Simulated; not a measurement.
For C (R-3m, No. 166; start mp-2516584; another form than the element's usual one), PBE (PAW) gives:

- lattice parameter a: 2.467 Å
- c axis length: 26.420 Å

Problem. What does PBE-D4 (plane waves, PAW) give for the same quantities?

Solution. 
- lattice constant a: 2.460 Å (decreases by 0.3 %)
- lattice parameter c: 20.562 Å (shrinks by 22 %)

Changes are worked out from the printed values.

Unless a cell is named, each level is at its own relaxed cell (PBE 11.60, PBE-D4 8.98 Å³/atom).

Caveats: the relaxation could not lower the start's symmetry, so the cell can be a saddle point above a distorted one (PBE, PBE-D4). The program's density-functional and Hartree–Fock values are scalar-relativistic unless marked +SOC, with PAW data made under PBE.

A start named mp-… is a Materials Project structure, which can be a computed phase never made.
